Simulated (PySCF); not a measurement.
PySCF input (HF/def2-TZVPD):

```python
from pyscf import gto, scf, dft

mol = gto.M(
    atom='''
    C     0.00000000    0.00000000    0.00000000
    ''',
    basis='def2-tzvpd',
    charge=0,
    spin=2,
    symmetry='D2h',
    verbose=4,
)

mf = scf.UHF(mol).density_fit(auxbasis='def2-universal-jkfit')
mf.conv_tol = 1e-9
mf.max_cycle = 100
mf.max_memory = 1500
mf.kernel()
if not mf.converged:
    mf = mf.newton()
    mf.kernel(mf.make_rdm1())
mf.analyze()
```

End of the output:

```
Extra cycle  E= -37.6925315291661  delta_E= -5.54e-13  |g|= 2.2e-07  |ddm|= 1.63e-06
converged SCF energy = -37.6925315291661  <S^2> = 2.0103936  2S+1 = 3.0069211
**** SCF Summaries ****
Total Energy =                         -37.692531529166132
Nuclear Repulsion Energy =               0.000000000000000
One-electron Energy =                  -50.449530343093635
Two-electron Energy =                   12.756998813927503
Two-electron Coulomb Energy =           17.833343643773539
DFT Exchange-Correlation Energy =       -5.076344829846036
HOMO-LUMO gap [eV] =                    12.767148387612400
Wave-function symmetry = B3g
alpha occupancy for each irrep:     Ag  B1g  B2g  B3g   Au  B1u  B2u  B3u
                                     2    0    0    0    0    1    1    0
beta  occupancy for each irrep:     Ag  B1g  B2g  B3g   Au  B1u  B2u  B3u
                                     2    0    0    0    0    0    0    0
**** MO energy ****
alpha MO #1 (Ag #1), energy= -11.3456493633541 occ= 1
alpha MO #2 (Ag #2), energy= -0.828928476544288 occ= 1
alpha MO #3 (B1u #1), energy= -0.438979698900382 occ= 1
alpha MO #4 (B2u #1), energy= -0.438979698900381 occ= 1
alpha MO #5 (B3u #1), energy= 0.0302043543569107 occ= 0
alpha MO #6 (Ag #3), energy= 0.0846329765831371 occ= 0
alpha MO #7 (Ag #4), energy= 0.283364306840802 occ= 0
alpha MO #8 (B1g #1), energy= 0.283470488315356 occ= 0
alpha MO #9 (B2g #1), energy= 0.283470488315356 occ= 0
alpha MO #10 (Ag #5), energy= 0.284692213097347 occ= 0
alpha MO #11 (B3g #1), energy= 0.284692213097328 occ= 0
alpha MO #12 (B1u #2), energy= 0.325191127945609 occ= 0
alpha MO #13 (B2u #2), energy= 0.325191127945608 occ= 0
alpha MO #14 (B3u #2), energy= 0.38221579730609 occ= 0
alpha MO #15 (Ag #6), energy= 0.439213008442451 occ= 0
alpha MO #16 (Ag #7), energy= 0.990205147805906 occ= 0
alpha MO #17 (B3g #2), energy= 0.990205147805928 occ= 0
alpha MO #18 (B1g #2), energy= 1.00565160747322 occ= 0
alpha MO #19 (B2g #2), energy= 1.00565160747322 occ= 0
alpha MO #20 (Ag #8), energy= 1.01186533143806 occ= 0
alpha MO #21 (B1u #3), energy= 1.64216924506374 occ= 0
alpha MO #22 (B2u #3), energy= 1.64216924506374 occ= 0
alpha MO #23 (Ag #9), energy= 1.65146679665638 occ= 0
alpha MO #24 (B3u #3), energy= 1.68986752809255 occ= 0
alpha MO #25 (B3u #4), energy= 2.93443543012505 occ= 0
alpha MO #26 (B1u #4), energy= 2.93636510999011 occ= 0
alpha MO #27 (B2u #4), energy= 2.93636510999011 occ= 0
alpha MO #28 (Au #1), energy= 2.94209402698338 occ= 0
alpha MO #29 (B3u #5), energy= 2.94209402698338 occ= 0
alpha MO #30 (B1u #5), energy= 2.95143412784698 occ= 0
alpha MO #31 (B2u #5), energy= 2.95143412784698 occ= 0
alpha MO #32 (Ag #10), energy= 3.37419276872098 occ= 0
alpha MO #33 (B3g #3), energy= 3.37419276872098 occ= 0
alpha MO #34 (B1g #3), energy= 3.37680869022797 occ= 0
alpha MO #35 (B2g #3), energy= 3.37680869022797 occ= 0
alpha MO #36 (Ag #11), energy= 3.37801951227671 occ= 0
alpha MO #37 (Ag #12), energy= 22.5113999829893 occ= 0
beta  MO #1 (Ag #1), energy= -11.2998343671582 occ= 1
beta  MO #2 (Ag #2), energy= -0.583160817261682 occ= 1
beta  MO #3 (B3u #1), energy= 0.061000063904558 occ= 0
beta  MO #4 (Ag #3), energy= 0.0933404903370736 occ= 0
beta  MO #5 (B1u #1), energy= 0.110164405185354 occ= 0
beta  MO #6 (B2u #1), energy= 0.110164405185354 occ= 0
beta  MO #7 (Ag #4), energy= 0.287907074432366 occ= 0
beta  MO #8 (B1g #1), energy= 0.291181347166317 occ= 0
beta  MO #9 (B2g #1), energy= 0.291181347166318 occ= 0
beta  MO #10 (Ag #5), energy= 0.301116347532725 occ= 0
beta  MO #11 (B3g #1), energy= 0.301116347532712 occ= 0
beta  MO #12 (B3u #2), energy= 0.406689623243015 occ= 0
beta  MO #13 (B1u #2), energy= 0.451242143996296 occ= 0
beta  MO #14 (B2u #2), energy= 0.451242143996295 occ= 0
beta  MO #15 (Ag #6), energy= 0.471430002161458 occ= 0
beta  MO #16 (Ag #7), energy= 1.05250584708547 occ= 0
beta  MO #17 (B1g #2), energy= 1.06334740889973 occ= 0
beta  MO #18 (B2g #2), energy= 1.06334740889973 occ= 0
beta  MO #19 (Ag #8), energy= 1.09873228387303 occ= 0
beta  MO #20 (B3g #2), energy= 1.09873228387306 occ= 0
beta  MO #21 (Ag #9), energy= 1.7141493261625 occ= 0
beta  MO #22 (B3u #3), energy= 1.71632728618677 occ= 0
beta  MO #23 (B1u #3), energy= 1.76999800907542 occ= 0
beta  MO #24 (B2u #3), energy= 1.76999800907541 occ= 0
beta  MO #25 (B3u #4), energy= 2.97449355389123 occ= 0
beta  MO #26 (B1u #4), energy= 2.98176892004533 occ= 0
beta  MO #27 (B2u #4), energy= 2.98176892004533 occ= 0
beta  MO #28 (Au #1), energy= 3.00381663451209 occ= 0
beta  MO #29 (B3u #5), energy= 3.00381663451209 occ= 0
beta  MO #30 (B1u #5), energy= 3.04147081452067 occ= 0
beta  MO #31 (B2u #5), energy= 3.04147081452067 occ= 0
beta  MO #32 (Ag #10), energy= 3.41993836292252 occ= 0
beta  MO #33 (B1g #3), energy= 3.43579453303453 occ= 0
beta  MO #34 (B2g #3), energy= 3.43579453303453 occ= 0
beta  MO #35 (Ag #11), energy= 3.48710607014624 occ= 0
beta  MO #36 (B3g #3), energy= 3.48710607014625 occ= 0
beta  MO #37 (Ag #12), energy= 22.5417106705505 occ= 0
 ** Mulliken pop alpha/beta on meta-lowdin orthogonal AOs **
 ** Mulliken pop       alpha | beta **
pop of  0 C 1s        0.99999 | 1.00000
pop of  0 C 2s        0.99833 | 0.99439
pop of  0 C 3s        0.00001 | 0.00418
pop of  0 C 4s        0.00004 | 0.00002
pop of  0 C 5s        0.00001 | 0.00001
pop of  0 C 6s        0.00000 | 0.00002
pop of  0 C 2px       0.00000 | 0.00000
pop of  0 C 2py       0.99786 | 0.00000
pop of  0 C 2pz       0.99786 | 0.00000
pop of  0 C 3px       0.00000 | 0.00000
pop of  0 C 3py       0.00206 | 0.00000
pop of  0 C 3pz       0.00206 | 0.00000
pop of  0 C 4px       0.00000 | 0.00000
pop of  0 C 4py       0.00008 | 0.00000
pop of  0 C 4pz       0.00008 | 0.00000
pop of  0 C 3dxy      0.00000 | 0.00000
pop of  0 C 3dyz      0.00000 | 0.00000
pop of  0 C 3dz^2     0.00040 | 0.00034
pop of  0 C 3dxz      0.00000 | 0.00000
pop of  0 C 3dx2-y2    0.00120 | 0.00103
pop of  0 C 4dxy      0.00000 | 0.00000
pop of  0 C 4dyz      0.00000 | 0.00000
pop of  0 C 4dz^2     0.00001 | 0.00000
pop of  0 C 4dxz      0.00000 | 0.00000
pop of  0 C 4dx2-y2    0.00002 | 0.00001
pop of  0 C 5dxy      0.00000 | 0.00000
pop of  0 C 5dyz      0.00000 | 0.00000
pop of  0 C 5dz^2     0.00000 | 0.00000
pop of  0 C 5dxz      0.00000 | 0.00000
pop of  0 C 5dx2-y2    0.00000 | 0.00000
pop of  0 C 4f-3      0.00000 | 0.00000
pop of  0 C 4f-2      0.00000 | 0.00000
pop of  0 C 4f-1      0.00000 | 0.00000
pop of  0 C 4f+0      0.00000 | 0.00000
pop of  0 C 4f+1      0.00000 | 0.00000
pop of  0 C 4f+2      0.00000 | 0.00000
pop of  0 C 4f+3      0.00000 | 0.00000
In total             4.00000 | 2.00000
 ** Mulliken atomic charges   ( Nelec_alpha | Nelec_beta ) **
charge of  0C =     -0.00000  (     4.00000      2.00000 )
Dipole moment(X, Y, Z, Debye):  0.00000,  0.00000,  0.00000
```
